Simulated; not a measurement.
A run for the program: R-BLYP/def2-TZVPPD on hydrogen isocyanide (SMILES [C-]#[NH+]) with ghost functions. Files ending in .json are basis or fitting sets from the Basis Set Exchange.

Input:
```yaml
crystal:
  periodic: [false, false, false]
  atoms:
    - {symbol: C, position_ang: [-0.21658715, 0.39363787, -1.13054421]}
    - {symbol: N, position_ang: [-0.11584127, 0.33019047, 0.02627859]}
    - {symbol: H, position_ang: [-0.02787827, 0.27470161, 1.03611601]}
basis:
  gaussian:
    orbitals: def2-TZVPPD.json
    ghost_atoms:
      - {symbol: C, position_ang: [0.14902846, 0.16358149, 3.07874183]}
      - {symbol: N, position_ang: [0.24920382, 0.10131520, 4.23130921]}
      - {symbol: H, position_ang: [0.33563139, 0.04763784, 5.22473175]}
hamiltonian:
  xc: {name: BLYP}
scf: {lower_state_search: off}
```

It printed:

```
Functional definition: BLYP
[...]
these checks for a lower state are left out or cut short: stability, starts, cluster_reference, orbital_swaps, neighbouring_geometries, increment
integrals: 0.06 GiB planned
797 factors; their error is unknown
mean field: 0.54 GiB planned
mean field evaluation 1: about -2536.7193 eV, gradient 5.3e1 eV
mean field evaluation 2: about -2526.0924 eV, gradient 8.4e1 eV
mean field evaluation 4: about -2542.0333 eV, gradient 5.0e0 eV
mean field evaluation 8: about -2542.0922 eV, gradient 2.6e-2 eV
mean field evaluation 16: about -2542.0922 eV, gradient 4.5e-6 eV
mean field -2542.09219167 eV, -93.4201649520 hartree, gradient 4.5e-6 eV, S^2 0.000000; 0 other end points of the search recorded, 0 dependent functions left out
reference -2542.09243767 eV, -93.4201739923 hartree; 7, 7 occupied and 175, 175 virtual orbitals, 797 factors
Total energy: -2542.09243767 eV, -93.4201739923 hartree
Checks for a lower state left out: stability, starts, cluster_reference, orbital_swaps, neighbouring_geometries, increment
```

The calculation finished and met its thresholds.

Cost: about 0.7 core-seconds (a rough figure).
